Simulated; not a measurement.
Program: an electronic-structure code.

Input:

```yaml
crystal:
  periodic: [false, false, false]
  atoms:
    - { symbol: B, position_ang: [-0.102751, 0.070744, 0.05625] }
    - { symbol: Cl, position_ang: [-0.021202, -0.432339, 1.650599] }
    - { symbol: H, position_ang: [0.954543, 0.317673, -0.447404] }
    - { symbol: "N", position_ang: [-1.26802, -0.017642, -0.682755] }
    - { symbol: H, position_ang: [-2.249886, -0.348105, -0.576987] }
    - { symbol: H, position_ang: [-1.136162, 0.292313, -1.664203] }
basis:
  gaussian: { orbitals: def2-SVP }
hamiltonian:
  xc: pbe0
  dispersion: d4
md:
  timestep: 1.0
  n_steps: 25
  ensemble: nvt_langevin
  temperature: 300.0
  initial_velocities: maxwell_boltzmann
  seed: 915070
  friction: 0.005
  dt: 0.5
```

Run as:

```bash
$ dft run input.yaml --threads 1 --pin off --max-ram 2048MiB --backend cpu --events-out ev --progress --plain --runs-dir out
```

Does this input run?

The input was rejected before any iteration.

```
Error: YAML parse error: error: line 23 column 3: unknown field `dt`, expected one of timestep, n_steps, ensemble, temperature, temperature_schedule, friction, pressure, stress_2d, fix_cell, beads, quantum_up_to, nose_hoover, initial_velocities, initial_site_velocities, seed, constraints, density_extrapolation, masses
  --> <input>:23:3
   |
21 |   seed: 915070
22 |   friction: 0.005
23 |   dt: 0.5
   |   ^ unknown field `dt`, expected one of timestep, n_steps, ensemble, temperature, temperature_schedule, friction, pressure, stress_2d, fix_cell, beads, quantum_up_to, nose_hoover, initial_velocities, initial_site_velocities, seed, constraints, density_extrapolation, masses
```

Time and hardware: the PBE0-D4/def2-SVP dynamics run behind this (6 atoms in its input) lasted 0.02 s of wall time on one thread of Arm Neoverse V1. The host was shared with other jobs. The program was a development build.
